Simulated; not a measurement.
A run for the program: R-CCSD(T)/def2-SVPD on H2S (SMILES S).

Input:
```yaml
crystal:
  periodic: [false, false, false]
  atoms:
    - {symbol: S, position_ang: [-0.28019333, 0.37876062, 0.35636734]}
    - {symbol: H, position_ang: [-0.42542070, -0.95568377, 0.34686382]}
    - {symbol: H, position_ang: [1.00566485, 0.29105727, 0.73162682]}
basis:
  gaussian:
    orbitals: def2-SVPD
magnetization: {spin_polarized: false}
correlation: {method: ccsd_t, electrons: outside_noble_gas}
scf: {lower_state_search: off}
```

Output:

```
WARN dft: RAYON_NUM_THREADS=1 ignored (pool sized by the plan → 1); use --threads N
Functional definition: HF
these checks for a lower state are left out or cut short: stability, starts, cluster_reference, orbital_swaps, neighbouring_geometries, increment
integrals: 0.01 GiB planned
407 factors; integrals over basis functions are off by at most 1.2e-3 eV
mean field: 0.06 GiB planned
mean field evaluation 1: about -10845.2169 eV, gradient 1.1e1 eV
mean field evaluation 2: about -10845.2174 eV, gradient 1.1e1 eV
mean field evaluation 4: about -10845.7583 eV, gradient 1.1e0 eV
mean field evaluation 8: about -10845.7684 eV, gradient 4.0e-4 eV
mean field -10845.76835619 eV, -398.5746355643 hartree, gradient 1.8e-6 eV, S^2 0.000000; 0 other end points of the search recorded, 0 dependent functions left out
5 core orbitals not correlated
reference -10845.76835619 eV, -398.5746355643 hartree; 4, 4 occupied and 34, 34 virtual orbitals, 407 factors
second order -4.18992294 eV of doubles, -0.00000000 eV of singles
coupled cluster: 0.06 GiB planned
cycle   1  -4.65050114 eV  change   -4.6e-1 eV  update   4.7e-2
cycle   2  -4.79835911 eV  change   -1.5e-1 eV  update   1.5e-2
cycle   3  -4.80782288 eV  change   -9.5e-3 eV  update   3.6e-3
cycle   4  -4.80738903 eV  change    4.3e-4 eV  update   9.6e-4
cycle   5  -4.80704770 eV  change    3.4e-4 eV  update   2.6e-4
cycle   6  -4.80700476 eV  change    4.3e-5 eV  update   7.4e-5
cycle   7  -4.80701341 eV  change   -8.6e-6 eV  update   2.3e-5
cycle   8  -4.80701150 eV  change    1.9e-6 eV  update   6.4e-6
perturbative correction -0.12929615 eV, -0.0047515459 hartree
Total energy: -10850.70466385 eV, -398.7560415246 hartree
Checks for a lower state left out: stability, starts, cluster_reference, orbital_swaps, neighbouring_geometries, increment
```

Self-consistency was reached.

Cost: around 0.6 core-seconds (rough).
